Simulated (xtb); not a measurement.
Species: CH$_{3}$, SMILES `[CH3]` (charge 0, multiplicity 2).

Task: Give a relaxed geometry from GFN2-xTB (xtb).

Result: The relaxation ends at a trigonal planar minimum (the atoms follow the SMILES, hydrogens last).
Cartesian coordinates (Å) in one orientation:
```xyz
4

C      0.000     0.000     0.000
H      1.033    -0.269     0.002
H     -0.750    -0.760     0.000
H     -0.283     1.029    -0.002
```
